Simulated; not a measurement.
# Al₂H₂ (triplet): inputs that go wrong at distance Al1–Al2 = 4.258 Å

2 inputs are run for Al₂H₂ (triplet) as typed; the log has to tell whether the result can be used and what must change.

The runs use an electronic-structure code, Gaussian basis; the settings change from run to run.

20 further runs of the same task are left out: 16 that didn't finish, 4 set aside as unsound or not needed.

## (1) The geometry

The geometry derives from a PBE0/def2-TZVP stationary point (not a proven minimum). One bond is set to the value named and the two fragments are kept rigid.

4 atoms, charge 0, spin multiplicity 3.

Atoms are counted from 1 here; the program's logs count them from 0.

Bond lengths: Al1–H3 1.575 Å, Al2–H4 1.575 Å.

Coordinates:

```xyz
4
Al2H2
Al    0.0000    0.0000    2.1290
Al    0.0000    0.0000   -2.1290
H     0.0000    0.0000    3.7035
H     0.0000    0.0000   -3.7035
```

## (2) Attempt 1

in.yaml

```yaml
crystal:
  periodic: [false, false, false]
  atoms:
    - {symbol: Al, position_ang: [0.000000, 0.000000, 2.129000]}
    - {symbol: Al, position_ang: [0.000000, 0.000000, -2.129000]}
    - {symbol: H, position_ang: [0.000000, 0.000000, 3.703543]}
    - {symbol: H, position_ang: [0.000000, 0.000000, -3.703543]}
basis:
  gaussian: {orbitals: 6-31G}
magnetization: {spin_polarized: false, initial_magnetization: 2}
correlation: {method: fic_mrcisd_q, electrons: valence}
accuracy: high
scf: {lower_state_search: light}
```

On the command line:

```bash
$ dft run in.yaml --threads 1 --pin off --events-out ev --progress --plain --max-ram 2393MiB
```

Standard output:

```text
Error: this correlation method needs an active space: name one as the reference
```

It took 0.03 s on 1 thread of Arm Neoverse N1, shared host.

Diagnosis: The run was refused. This method needs an active space and has none. Cure: add an active_space block.

## (3) Attempt 2

in.yaml

```yaml
crystal:
  periodic: [false, false, false]
  atoms:
    - {symbol: Al, position_ang: [0.000000, 0.000000, 2.129000]}
    - {symbol: Al, position_ang: [0.000000, 0.000000, -2.129000]}
    - {symbol: H, position_ang: [0.000000, 0.000000, 3.703543]}
    - {symbol: H, position_ang: [0.000000, 0.000000, -3.703543]}
basis:
  gaussian: {orbitals: 6-31G}
magnetization: {spin_polarized: false, initial_magnetization: 2}
correlation: {method: fic_mrcisd_q, electrons: outside_noble_gas}
```

Same command.

Standard output:

```text
Error: this correlation method needs an active space: name one as the reference
```

Wall time 0.03 s (1 thread of Arm Neoverse N1, shared host).

What is wrong: The run was refused. This method needs an active space and has none. Fix: add an active_space block.

## (4) Summary

```
attempt                 level    ended                                           cause    time
      1  'fic_mrcisd_q'/6-31G  refused  this method needs an active space and has none  0.03 s
      2  'fic_mrcisd_q'/6-31G  refused  this method needs an active space and has none  0.03 s
```

2 refused.
